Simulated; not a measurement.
Input (B3LYP-D3(BJ)/def2-TZVP):

Input:
```yaml
crystal:
  periodic: [false, false, false]
  atoms:
    - {symbol: Si, position_ang: [-0.01004987, -0.00901903, -0.00178370]}
    - {symbol: H, position_ang: [0.00159085, 1.45583073, -0.01076917]}
    - {symbol: H, position_ang: [1.25206259, -0.75236869, 0.01794970]}
    - {symbol: H, position_ang: [-1.28479131, -0.73101395, -0.01322352]}
basis:
  gaussian:
    orbitals: def2-TZVP
hamiltonian:
  xc: b3lyp
  dispersion: d3bj
total_charge: 1
relax: {f_tol: 0.002, max_steps: 150}
```

Output:

```
Functional definition: B3LYP
integrals: 0.01 GiB planned
393 factors; their error is unknown
mean field: 0.10 GiB planned
mean field evaluation 1: about -7917.0180 eV, gradient 1.2e1 eV
mean field evaluation 2: about -7917.4539 eV, gradient 3.4e0 eV
mean field evaluation 4: about -7917.4766 eV, gradient 2.0e-2 eV
mean field evaluation 8: about -7917.5001 eV, gradient 4.6e-5 eV
mean field -7917.50012095 eV, -290.9627627708 hartree, gradient 1.2e-5 eV, S^2 0.000000; 0 other end points of the search recorded, 0 dependent functions left out
the calculation of the forces begins
reference -7917.50032162 eV, -290.9627701451 hartree; 8, 8 occupied and 47, 47 virtual orbitals, 393 factors
relax step   1: F+E_penalty+E_count = -7917.56848516 eV  Δ(F+E_penalty+E_count) = +0.000e0 eV  max|allowed force component| = 5.018e-2 eV/Å  Δτ_max = 0.0000 Å  (19 SCF iters, accepted)
these checks for a lower state are left out or cut short: starts, cluster_reference, orbital_swaps, neighbouring_geometries, increment
integrals: 0.01 GiB planned
393 factors; their error is unknown
mean field: 0.10 GiB planned
mean field evaluation 16: about -7917.5003 eV, gradient 8.6e-6 eV
mean field -7917.50030894 eV, -290.9627696790 hartree, gradient 8.6e-6 eV, S^2 0.000000; 0 other end points of the search recorded, 0 dependent functions left out
the calculation of the forces begins
reference -7917.50050969 eV, -290.9627770566 hartree; 8, 8 occupied and 47, 47 virtual orbitals, 393 factors
relax step   2: F+E_penalty+E_count = -7917.56866312 eV  Δ(F+E_penalty+E_count) = -1.780e-4 eV  max|allowed force component| = 1.388e-2 eV/Å  Δτ_max = 0.0021 Å  (17 SCF iters, accepted)
these checks for a lower state are left out or cut short: starts, cluster_reference, orbital_swaps, neighbouring_geometries, increment
integrals: 0.01 GiB planned
393 factors; their error is unknown
mean field: 0.10 GiB planned
mean field -7917.50032777 eV, -290.9627703711 hartree, gradient 4.5e-5 eV, S^2 0.000000; 0 other end points of the search recorded, 0 dependent functions left out
the calculation of the forces begins
reference -7917.50052856 eV, -290.9627777501 hartree; 8, 8 occupied and 47, 47 virtual orbitals, 393 factors
relax step   3: F+E_penalty+E_count = -7917.56867813 eV  Δ(F+E_penalty+E_count) = -1.501e-5 eV  max|allowed force component| = 3.413e-5 eV/Å  Δτ_max = 0.0007 Å  (15 SCF iters, accepted)
integrals: 0.01 GiB planned
393 factors; their error is unknown
mean field: 0.10 GiB planned
mean field evaluation 32: about -7917.5003 eV, gradient 1.0e-4 eV
mean field -7917.50032777 eV, -290.9627703711 hartree, gradient 4.5e-5 eV, S^2 0.000000; 1 other end points of the search recorded, 0 dependent functions left out
the calculation of the forces begins
reference -7917.50052856 eV, -290.9627777501 hartree; 8, 8 occupied and 47, 47 virtual orbitals, 393 factors
Total energy: -7917.56887892 eV, -290.9652895795 hartree
Atom 0 at    -0.010297    -0.009145    -0.001959 Å, force    -0.000012    -0.000004     0.000025 eV/Å
Atom 1 at     0.001928     1.458308    -0.010722 Å, force     0.000003     0.000034    -0.000009 eV/Å
Atom 2 at     1.254372    -0.753361     0.018042 Å, force     0.000032    -0.000017    -0.000008 eV/Å
Atom 3 at    -1.287191    -0.732373    -0.013187 Å, force    -0.000023    -0.000013    -0.000009 eV/Å
Dipole moment:     0.000000     0.000001    -0.000002 e Å
```
